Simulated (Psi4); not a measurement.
# HF/3-21G run of C4H6O2 (methyl acrylate), part 2 of 2

Psi4 1.11.

## 3. The distorted shape, same level

Contents of c4h6o2.xyz:

```xyz
12
C4H6O2
C     -2.122274     1.315277     0.123283
C     -0.831874     1.210377     0.407483
C     -0.066174     0.015277    -0.005817
O     -0.573100    -1.071600    -0.696400
O      1.213726     0.116077     0.380783
C      2.039126    -0.988023     0.029783
H     -2.626374     0.521177    -0.416517
H     -2.699474     2.183177     0.417783
H     -0.289974     1.979977     0.944683
H      2.064426    -1.119423    -1.053017
H      3.031026    -0.751523     0.408383
H      1.665226    -1.906623     0.484583
```

Contents of c4h6o2.py:

```python
import psi4

psi4.set_memory('1600 MB')
psi4.set_num_threads(1)
psi4.core.set_output_file('psi4.out', False)

with open('c4h6o2.xyz') as f:
    atoms = ''.join(f.readlines()[2:])
geom = psi4.geometry('0 1\n' + atoms + 'symmetry c1\nno_reorient\nno_com')

psi4.set_options({
    'basis': '3-21G',
    'reference': 'rhf',
    'puream': True,
    'e_convergence': 1e-09,
    'd_convergence': 1e-08,
    'scf_type': 'pk',
})

e, wfn = psi4.gradient("scf", return_wfn=True)
psi4.oeprop(wfn, "WIBERG_LOWDIN_INDICES", "MULLIKEN_CHARGES", "QUADRUPOLE", title="SCF")
print('gradient / Eh bohr^-1')
print(e.np.round(6))
print(f'energy = {wfn.energy():.10f} Eh')
```

Started as:

```bash
$ python c4h6o2.py
```

psi4.out:

```text
gradient() will perform analytic gradient computation.

   => Loading Basis Set <=

    Name: 3-21G
    Role: ORBITAL
    Keyword: BASIS

         ---------------------------------------------------------
                                   SCF
                              RHF Reference
                        1 Threads,   1525 MiB Core
         ---------------------------------------------------------

  ==> Geometry <==

    Molecular point group: c1
    Full point group: C1

    Geometry (in Angstrom), charge = 0, multiplicity = 1:

       Center              X                  Y                   Z               Mass
    ------------   -----------------  -----------------  -----------------  -----------------
         C           -2.122274000000     1.315277000000     0.123283000000    12.000000000000
         C           -0.831874000000     1.210377000000     0.407483000000    12.000000000000
         C           -0.066174000000     0.015277000000    -0.005817000000    12.000000000000
         O           -0.573100000000    -1.071600000000    -0.696400000000    15.994914619570
         O            1.213726000000     0.116077000000     0.380783000000    15.994914619570
         C            2.039126000000    -0.988023000000     0.029783000000    12.000000000000
         H           -2.626374000000     0.521177000000    -0.416517000000     1.007825032230
         H           -2.699474000000     2.183177000000     0.417783000000     1.007825032230
         H           -0.289974000000     1.979977000000     0.944683000000     1.007825032230
         H            2.064426000000    -1.119423000000    -1.053017000000     1.007825032230
         H            3.031026000000    -0.751523000000     0.408383000000     1.007825032230
         H            1.665226000000    -1.906623000000     0.484583000000     1.007825032230

  Running in c1 symmetry.

  Rotational constants: A =      0.29764  B =      0.07841  C =      0.06279 [cm^-1]
  Rotational constants: A =   8923.04140  B =   2350.67781  C =   1882.50508 [MHz]
  Nuclear repulsion =  223.570552885587603

  Charge       = 0
  Multiplicity = 1
  Electrons    = 46
  Nalpha       = 23
  Nbeta        = 23

  ==> Algorithm <==

  SCF Algorithm Type is PK.
  DIIS enabled.
  MOM disabled.
  Fractional occupation disabled.
  Guess Type is SAD.
  Energy threshold   = 1.00e-09
  Density threshold  = 1.00e-08
  Integral threshold = 1.00e-12

  ==> Primary Basis <==

  Basis Set: 3-21G
    Blend: 3-21G
    Number of shells: 42
    Number of basis functions: 66
    Number of Cartesian functions: 66
    Spherical Harmonics?: true
    Max angular momentum: 1

  ==> Integral Setup <==

  Using in-core PK algorithm.
   Calculation information:
      Number of atoms:                  12
      Number of AO shells:              42
      Number of primitives:             72
      Number of atomic orbitals:        66
      Number of basis functions:        66

      Integral cutoff                 1.00e-12
      Number of threads:                 1

  Performing in-core PK
  Using 4890732 doubles for integral storage.
  We computed 320094 shell quartets total.
  Whereas there are 408156 unique shell quartets.

  ==> DiskJK: Disk-Based J/K Matrices <==

    J tasked:                  Yes
    K tasked:                  Yes
    wK tasked:                  No
    Memory [MiB]:             1144
    Schwarz Cutoff:          1E-12

  Minimum eigenvalue in the overlap matrix is 8.8866354751E-03.
  Reciprocal condition number of the overlap matrix is 2.1583773030E-03.
    Using symmetric orthogonalization.

  ==> Pre-Iterations <==

  SCF Guess: Superposition of Atomic Densities via on-the-fly atomic UHF (no occupation information).

   -------------------------
    Irrep   Nso     Nmo
   -------------------------
     A         66      66
   -------------------------
    Total      66      66
   -------------------------

  ==> Iterations <==

                        Total Energy        Delta E     RMS |[F,P]|

   @RHF iter SAD:  -301.44608082177245   -3.01446e+02   0.00000e+00
   @RHF iter   1:  -302.78721271864612   -1.34113e+00   8.37665e-03 ADIIS/DIIS
   @RHF iter   2:  -302.84230774265797   -5.50950e-02   7.82593e-03 ADIIS/DIIS
   @RHF iter   3:  -302.94110726339790   -9.87995e-02   9.44789e-04 ADIIS/DIIS
   @RHF iter   4:  -302.94350306441856   -2.39580e-03   3.84225e-04 ADIIS/DIIS
   @RHF iter   5:  -302.94388091794303   -3.77854e-04   9.03284e-05 DIIS
   @RHF iter   6:  -302.94392442341956   -4.35055e-05   3.96684e-05 DIIS
   @RHF iter   7:  -302.94393200622034   -7.58280e-06   8.18713e-06 DIIS
   @RHF iter   8:  -302.94393241345119   -4.07231e-07   2.48611e-06 DIIS
   @RHF iter   9:  -302.94393244271350   -2.92623e-08   1.00342e-06 DIIS
   @RHF iter  10:  -302.94393244841297   -5.69946e-09   3.96533e-07 DIIS
   @RHF iter  11:  -302.94393244963288   -1.21992e-09   1.61483e-07 DIIS
   @RHF iter  12:  -302.94393244984627   -2.13390e-10   7.12150e-08 DIIS
   @RHF iter  13:  -302.94393244988993   -4.36557e-11   1.88332e-08 DIIS
   @RHF iter  14:  -302.94393244989243   -2.50111e-12   1.11136e-08 DIIS
   @RHF iter  15:  -302.94393244989328   -8.52651e-13   2.42054e-09 DIIS
  Energy and wave function converged.

  ==> Post-Iterations <==

    Orbital Energies [Eh]
    ---------------------

    Doubly Occupied:

       1A    -20.522826     2A    -20.431110     3A    -11.347436
       4A    -11.233782     5A    -11.209638     6A    -11.201083
       7A     -1.460221     8A     -1.273398     9A     -1.089428
      10A     -0.988424    11A     -0.858572    12A     -0.757288
      13A     -0.708728    14A     -0.671417    15A     -0.668791
      16A     -0.605147    17A     -0.583471    18A     -0.539237
      19A     -0.532999    20A     -0.499790    21A     -0.433316
      22A     -0.428403    23A     -0.387021

    Virtual:

      24A      0.086674    25A      0.250748    26A      0.278694
      27A      0.288358    28A      0.315136    29A      0.332575
      30A      0.339241    31A      0.353641    32A      0.362214
      33A      0.457804    34A      0.527154    35A      0.553130
      36A      0.601274    37A      0.898633    38A      0.915738
      39A      0.933464    40A      0.953346    41A      0.957579
      42A      0.965421    43A      1.037471    44A      1.085758
      45A      1.091201    46A      1.152913    47A      1.177023
      48A      1.286329    49A      1.305964    50A      1.307041
      51A      1.332488    52A      1.386224    53A      1.427752
      54A      1.513859    55A      1.679856    56A      1.735983
      57A      1.845749    58A      1.924672    59A      1.980374
      60A      1.990064    61A      2.008628    62A      2.077665
      63A      2.172706    64A      2.406115    65A      3.531834
      66A      3.610373

    Final Occupation by Irrep:
              A
    DOCC [    23 ]
    NA   [    23 ]
    NB   [    23 ]

  @RHF Final Energy:  -302.94393244989328

   => Energetics <=

    Nuclear Repulsion Energy =            223.5705528855876025
    One-Electron Energy =                -856.1659175573036009
    Two-Electron Energy =                 329.6514322218226880
    Total Energy =                       -302.9439324498932820

Computation Completed

Properties will be evaluated at   0.000000,   0.000000,   0.000000 [a0]

Properties computed using the SCF density matrix

 Multipole Moments:

 ------------------------------------------------------------------------------------
     Multipole            Electronic (a.u.)      Nuclear  (a.u.)        Total (a.u.)
 ------------------------------------------------------------------------------------

 L = 1.  Multiply by 2.5417464519 to convert [e a0] to [Debye]
 Dipole X            :         -0.4514410            0.7231755            0.2717345
 Dipole Y            :         -4.2013180            4.8755425            0.6742245
 Dipole Z            :         -2.5865424            3.0034438            0.4169013
 Magnitude           :                                                    0.8379887

 ------------------------------------------------------------------------------------

	total time  =          1 seconds =       0.02 minutes

         ------------------------------------------------------------
                                   SCF GRAD
         ------------------------------------------------------------

  ==> Geometry <==

    Molecular point group: c1
    Full point group: C1

    Geometry (in Angstrom), charge = 0, multiplicity = 1:

       Center              X                  Y                   Z               Mass
    ------------   -----------------  -----------------  -----------------  -----------------
         C           -2.122274000000     1.315277000000     0.123283000000    12.000000000000
         C           -0.831874000000     1.210377000000     0.407483000000    12.000000000000
         C           -0.066174000000     0.015277000000    -0.005817000000    12.000000000000
         O           -0.573100000000    -1.071600000000    -0.696400000000    15.994914619570
         O            1.213726000000     0.116077000000     0.380783000000    15.994914619570
         C            2.039126000000    -0.988023000000     0.029783000000    12.000000000000
         H           -2.626374000000     0.521177000000    -0.416517000000     1.007825032230
         H           -2.699474000000     2.183177000000     0.417783000000     1.007825032230
         H           -0.289974000000     1.979977000000     0.944683000000     1.007825032230
         H            2.064426000000    -1.119423000000    -1.053017000000     1.007825032230
         H            3.031026000000    -0.751523000000     0.408383000000     1.007825032230
         H            1.665226000000    -1.906623000000     0.484583000000     1.007825032230

  Nuclear repulsion =  223.570552885587603

  ==> Basis Set <==

  Basis Set: 3-21G
    Blend: 3-21G
    Number of shells: 42
    Number of basis functions: 66
    Number of Cartesian functions: 66
    Spherical Harmonics?: true
    Max angular momentum: 1

  ==> DirectJKGrad: Integral-Direct SCF Gradients <==

    Gradient:                    1
    J tasked:                  Yes
    K tasked:                  Yes
    wK tasked:                  No
    Integrals threads:           1
    Schwarz Cutoff:          1E-12

  -Total Gradient:
     Atom            X                  Y                   Z
    ------   -----------------  -----------------  -----------------
       1       -0.002813580302     0.003356990428     0.000971901921
       2        0.006876380724     0.000996865288     0.002328198831
       3        0.063018467232     0.099241202170     0.067403886349
       4       -0.067440766984    -0.134742206523    -0.086807367781
       5        0.028069372628     0.003395017118     0.009095000174
       6       -0.027565227121     0.023479705515     0.004835225081
       7       -0.003807923409    -0.006581832459    -0.004370397705
       8       -0.003947926211     0.007234398522     0.002679993855
       9        0.002585160639     0.009687901449     0.005655910356
      10        0.000712843829    -0.000728838816    -0.008571525249
      11        0.006886199177     0.001863005826     0.002731029604
      12       -0.002573000203    -0.007202208519     0.004048144563

	total time  =          0 seconds =       0.00 minutes

Properties will be evaluated at   0.000000,   0.000000,   0.000000 [a0]

Properties computed using the SCF density matrix

 Multipole Moments:

 ------------------------------------------------------------------------------------
     Multipole            Electronic (a.u.)      Nuclear  (a.u.)        Total (a.u.)
 ------------------------------------------------------------------------------------

 L = 1.  Multiply by 2.5417464519 to convert [e a0] to [Debye]
 Dipole X            :         -0.4514410            0.7231755            0.2717345
 Dipole Y            :         -4.2013180            4.8755425            0.6742245
 Dipole Z            :         -2.5865424            3.0034438            0.4169013
 Magnitude           :                                                    0.8379887

 L = 2.  Multiply by 1.3450342976 to convert [e a0^2] to [Debye ang]
 Quadrupole XX       :       -381.9880419          360.8721072          -21.1159347
 Quadrupole XY       :        153.2463555         -158.7119479           -5.4655924
 Quadrupole XZ       :        -12.6621323           11.4855393           -1.1765931
 Quadrupole YY       :       -200.0597587          174.0324127          -26.0273461
 Quadrupole YZ       :        -45.7205074           44.9674738           -0.7530336
 Quadrupole ZZ       :        -59.7508768           31.7239763          -28.0269005
 Traceless XX        :       -168.0551494          171.9959418            3.9407924
 Traceless YY        :         13.8731337          -14.8437527           -0.9706190
 Traceless ZZ        :        154.1820157         -157.1521891           -2.9701734

 ------------------------------------------------------------------------------------
  Mulliken Charges: (a.u.)
   Center  Symbol    Alpha    Beta     Spin     Total
       1     C     3.16818  3.16818  0.00000 -0.33636
       2     C     3.18194  3.18194  0.00000 -0.36388
       3     C     2.59001  2.59001  0.00000  0.81999
       4     O     4.30652  4.30652  0.00000 -0.61304
       5     O     4.34861  4.34861  0.00000 -0.69723
       6     C     3.13482  3.13482  0.00000 -0.26965
       7     H     0.36302  0.36302  0.00000  0.27395
       8     H     0.38085  0.38085  0.00000  0.23830
       9     H     0.36424  0.36424  0.00000  0.27152
      10     H     0.38562  0.38562  0.00000  0.22876
      11     H     0.39050  0.39050  0.00000  0.21900
      12     H     0.38568  0.38568  0.00000  0.22864

   Total alpha = 23.00000, Total beta = 23.00000, Total charge = -0.00000

  Wiberg Bond Indices using Orthogonal Lowdin Orbitals:

  Irrep: 1 Size: 12 x 12

                 1                   2                   3                   4                   5

    1     0.00000000000000     1.97896395994054     0.06175404441875     0.05314302921659     0.02488857172084
    2     1.97896395994054     0.00000000000000     1.07401840975520     0.06605671356183     0.04157689294613
    3     0.06175404441875     1.07401840975520     0.00000000000000     1.81484458368301     1.21670931375146
    4     0.05314302921659     0.06605671356183     1.81484458368301     0.00000000000000     0.16296882372427
    5     0.02488857172084     0.04157689294613     1.21670931375146     0.16296882372427     0.00000000000000
    6     0.00178155967230     0.01251693836182     0.03980838362559     0.02304908528460     0.97572113821304
    7     0.94229281867157     0.02424468648003     0.00602117871108     0.00889725954051     0.00090103139495
    8     0.95143044464504     0.02673064091904     0.01288202914263     0.00055054064117     0.00053685787372
    9     0.02560192181555     0.92174136593403     0.02421320348705     0.01038443083082     0.00395616827239
   10     0.00060328753923     0.00025463486837     0.00518081076099     0.00773431032395     0.02161797100029
   11     0.00014758514745     0.00029240136383     0.00867643251887     0.00284726819749     0.01432332370197
   12     0.00060677204605     0.00025199673291     0.00516793898162     0.00766806707219     0.02162286304140

                 6                   7                   8                   9                  10

    1     0.00178155967230     0.94229281867157     0.95143044464504     0.02560192181555     0.00060328753923
    2     0.01251693836182     0.02424468648003     0.02673064091904     0.92174136593403     0.00025463486837
    3     0.03980838362559     0.00602117871108     0.01288202914263     0.02421320348705     0.00518081076099
    4     0.02304908528460     0.00889725954051     0.00055054064117     0.01038443083082     0.00773431032395
    5     0.97572113821304     0.00090103139495     0.00053685787372     0.00395616827239     0.02161797100029
    6     0.00000000000000     0.00006201410284     0.00041473497138     0.00047165975419     0.96450657940741
    7     0.00006201410284     0.00000000000000     0.01048933831868     0.01554112813222     0.00000300123099
    8     0.00041473497138     0.01048933831868     0.00000000000000     0.00403523523090     0.00000360026936
    9     0.00047165975419     0.01554112813222     0.00403523523090     0.00000000000000     0.00003693482325
   10     0.96450657940741     0.00000300123099     0.00000360026936     0.00003693482325     0.00000000000000
   11     0.97201402701158     0.00002003417811     0.00005560106106     0.00002982695983     0.00793151073574
   12     0.96454113226750     0.00000296295343     0.00000352121983     0.00003662033799     0.00665234180308

                11                  12

    1     0.00014758514745     0.00060677204605
    2     0.00029240136383     0.00025199673291
    3     0.00867643251887     0.00516793898162
    4     0.00284726819749     0.00766806707219
    5     0.01432332370197     0.02162286304140
    6     0.97201402701158     0.96454113226750
    7     0.00002003417811     0.00000296295343
    8     0.00005560106106     0.00000352121983
    9     0.00002982695983     0.00003662033799
   10     0.00793151073574     0.00665234180308
   11     0.00000000000000     0.00792653259663
   12     0.00792653259663     0.00000000000000

  Atomic Valences:

 #  #
 Irrep: 1
      1:    4.041213994833905
      2:    4.146648640863733
      3:    4.269276328836252
      4:    2.158144112076431
      5:    2.484822955640465
      6:    3.954887252672248
      7:    1.008475453714415
      8:    1.007132544292809
      9:    1.006048495578210
     10:    1.014524982762639
     11:    1.014264543472550
     12:    1.014480749052611
```

On the terminal:

```text
gradient / Eh bohr^-1
[[-0.002814  0.003357  0.000972]
 [ 0.006876  0.000997  0.002328]
 [ 0.063018  0.099241  0.067404]
 [-0.067441 -0.134742 -0.086807]
 [ 0.028069  0.003395  0.009095]
 [-0.027565  0.02348   0.004835]
 [-0.003808 -0.006582 -0.00437 ]
 [-0.003948  0.007234  0.00268 ]
 [ 0.002585  0.009688  0.005656]
 [ 0.000713 -0.000729 -0.008572]
 [ 0.006886  0.001863  0.002731]
 [-0.002573 -0.007202  0.004048]]
energy = -302.9439324499 Eh
```

Wall time 2.3 s (1 thread of Intel Xeon 6975P-C (Granite Rapids), shared host); peak memory 0.21 GiB.

## 4. Results

The summary covers parts 1 to 2.

Level: HF/3-21G.

```
                                                         quantity          value
                                        first shape: total energy  -302.97985 Eh
                                       first shape: dipole moment         1.34 D
                                         first shape: HOMO energy      -10.73 eV
                                         first shape: LUMO energy        3.00 eV
                                       first shape: HOMO–LUMO gap       13.73 eV
                            first shape: largest force on an atom     1.558 eV/Å
                                    distorted shape: total energy  -302.94393 Eh
                                   distorted shape: dipole moment         2.13 D
                                     distorted shape: HOMO energy      -10.53 eV
                                     distorted shape: LUMO energy        2.36 eV
                                   distorted shape: HOMO–LUMO gap       12.89 eV
                        distorted shape: largest force on an atom     8.942 eV/Å
energy change with the C3–O4 bond stretched from 1.203 to 1.384 Å       0.977 eV
```

**Reading.** With the C3–O4 bond stretched from 1.203 to 1.384 Å the energy rises by 0.98 eV (94.3 kJ/mol). The first shape isn't relaxed at this level, so the change isn't measured from a minimum. The largest force (first shape) is 1.56 eV/Å: the shape isn't a stationary point for this species at this level.
